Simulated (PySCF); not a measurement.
An unknown is described by computed data only.

Elements present: C, Cl, F, H and O. Monoisotopic mass: 112.0091 u.

| Item | Value |
| --- | --- |
| Dipole | 2.69 D [CAM-B3LYP/def2-SVPD] |
| UV, first state | lowest singlet excitation: 7.41 eV (167 nm, f = 0.017) [TDDFT CAM-B3LYP/def2-SVPD] |
| UV, strongest line | among the 8 lowest singlet transitions: S7 at 8.77 eV (141 nm, f = 0.041) [TDDFT CAM-B3LYP/def2-SVPD] |
| Rotational structure | rotational constants A, B, C: 6.392, 1.373, 1.188 GHz [GFN2-xTB] |
| 13C NMR | chemical shifts (computed TMS as zero) by class: 109.7 (1 C), 83.4 (1 C), 61.5 (1 C) ppm [GIAO PBE0/pcSseg-1] |
| NMR, other nuclei | isotropic shieldings of nuclei other than C and H, by class: 309 (1 O), 325 (1 F), 733 (1 Cl) ppm [GIAO PBE0/pcSseg-1] |
| Triplet | lowest triplet excitation (Tamm–Dancoff): 6.87 eV [TDA CAM-B3LYP/def2-SVPD] |

Electronic properties: PySCF, gas phase, density fitting. Levels stand in brackets. Geometry: GFN2-xTB, one conformer, isolated molecule. NMR classes are plain means over equivalent atoms (diastereotopic ones count apart unless rotation or inversion swaps them), as if these changed places fast.

Problem. Which formula fits the mass and the elements?

Solution. C3H6ClFO (calculated 112.0091). No other formula that holds each of these elements comes within 0.0003 u with a fitting electron parity and a possible valence count.

Problem. Give a SMILES that accounts for the data.

Solution. Numbering: `[CH3:1][O:2][CH2:3][C@@H:4]([F:5])[Cl:6]`. Its formula, C3H6ClFO, gives 0 degrees of unsaturation, so no ring and no π bond. 3 carbons fall into 3 classes; from least to most shielded: sp3 C–F carbon [C4] (109.7 ppm), sp3 carbon bound to oxygen [C3] (83.4 ppm), methoxy carbon [C1] (61.5 ppm). The other shieldings belong to: 309 ppm, ether oxygen [O2]; 325 ppm, alkyl fluorine [F5]; 733 ppm, chlorine on a fluorinated carbon [Cl6]. The optimised geometry has point group C1 and is an asymmetric top. Structure: `COC[C@@H](F)Cl`. The assignments are read from this structure; whether some other isomer fits the data as well wasn't checked. The mirror image fits equally.

Conformer computed: `[CH3:1][O:2][CH2:3][C@@H:4]([F:5])[Cl:6]`: C1–O2–C3–C4 -177°, O2–C3–C4–F5 77°.

Wall times with 12 atoms in the input: PBE0/pcSseg-1 NMR shielding, 14 s; TDDFT CAM-B3LYP/def2-SVPD, 32 s. They ran on one thread (processor not recorded). The times give a sense of scale, and aren't a controlled comparison.
